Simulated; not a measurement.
A made-up structure of C4H5 (charge -1), closed shell:

```
atom    x (Å)    y (Å)    z (Å)
  C1  -0.2241   1.2649  -0.8735
  C2   0.0272   0.3216   0.0691
  C3   0.6583  -0.2233   1.1578
  C4  -0.2883  -1.1001   0.3731
  H5  -1.0076   1.1225  -1.6124
  H6   0.3072   2.2149  -0.8856
  H7   0.0500   1.3713   0.2154
  H8  -1.2447  -1.3991   0.8211
  H9   0.0529  -1.8277  -0.3831
```

It is relaxed with PBE-D4/def2-SVPD and then PBE0-D4/def2-TZVPD. Atoms count as bonded within 1.22 times the sum of their covalent radii (H–H: 0.88 Å). The end point is not checked to be a true minimum.

**Question.** Does its bonding change? (A judgement: the text doesn't fix the answer.)

**Answer.** By the calculation: Yes. Formed: none; broken: C2–H7.

Where it ends: The first stage lowers the energy by 4.50 eV in 13 steps. It ends as C₄H₅ ([CH3][C]1[C][CH2]1), total charge -1:
```xyz
9
angstrom
C -0.2489 1.4055 -0.6138
C 0.1779 0.1508 0.0354
C 1.1320 -0.5041 0.6591
C -0.2914 -1.1914 0.3658
H -0.5218 1.2532 -1.6691
H 0.5555 2.1539 -0.5798
H -1.1350 1.8420 -0.1283
H -0.9808 -1.3767 1.2043
H -0.3564 -1.9881 -0.3918
```

Labels in which every atom is bracketed show which atoms are joined, not bond orders.

For scale, one of the runs: PBE0-D4/def2-TZVPD relaxation, 193 basis functions, launched by `dft run in.yaml --threads 2 --pin off --events-out ev --progress --plain --max-ram 4352MiB`. The run took about 18 s on 2 CPU threads of an Arm Neoverse V2 (shared host).
